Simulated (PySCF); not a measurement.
Gas-phase reaction: CH3CCl3 + CHF3 ⇌ 2 HCl + C2H2 (acetylene) + CClF3

Computed with PySCF (xtb for GFN2) and rigid-rotor harmonic-oscillator thermochemistry at 1 bar. † marks an energy on the PBE0/def2-TZVP geometry and frequencies; other levels use their own. 6-31G* has spherical d functions here. All species are closed-shell singlets. B3LYP is the form with VWN-RPA correlation.

```csv
level,"ΔH°(298 K), kJ"
B3LYP/6-31G*,206
B3LYP/def2-TZVP†,___
GFN2-xTB,265
PBE/def2-SVP,210
PBE/def2-TZVP†,___
PBE0/def2-SVP†,___
PBE0/def2-TZVP,204
r2SCAN/def2-TZVP†,196
LDA/def2-TZVP†,___
ωB97M-V/def2-TZVP†,186
```

Q: Complete the blanks.

A: 
- B3LYP/def2-TZVP†, ΔH°(298 K), kJ: 154
- PBE/def2-TZVP†, ΔH°(298 K), kJ: 192
- PBE0/def2-SVP†, ΔH°(298 K), kJ: 217
- LDA/def2-TZVP†, ΔH°(298 K), kJ: 266
